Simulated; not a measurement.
Pulling on the O1–H2 bond in OH (multiplicity 2 held). Energies count from the point at 0.977 Å.


Restricted levels (R-, RO-) in cc, def2 and unpolarised 6-31G sets keep to the state of the molecule at rest. Unrestricted levels (U-) break spin symmetry where that is lower. Active spaces are followed from rest. Curves can end on different states.

Frozen-core correlation.

The values were computed with an electronic-structure code (Gaussian orbitals). Values without a source in brackets are computed.

Task: One of these levels gives 392.2 kJ/mol for the energy at R = 3.907 Å. Which one is it?
A. CASSCF(7,5)/cc-pVDZ
B. U-MP2/cc-pVDZ
C. RO-HF/cc-pVDZ

Result: B, U-MP2/cc-pVDZ. The others give 1008.6 (RO-HF/cc-pVDZ), 336.2 (CASSCF(7,5)/cc-pVDZ)

Doubts at one or more of the structures used: a restricted determinant that unrestricted orbitals would lower (RO-HF/cc-pVDZ); a spin-contaminated determinant (U-MP2/cc-pVDZ).

The program is a quantum-chemistry and plane-wave code.
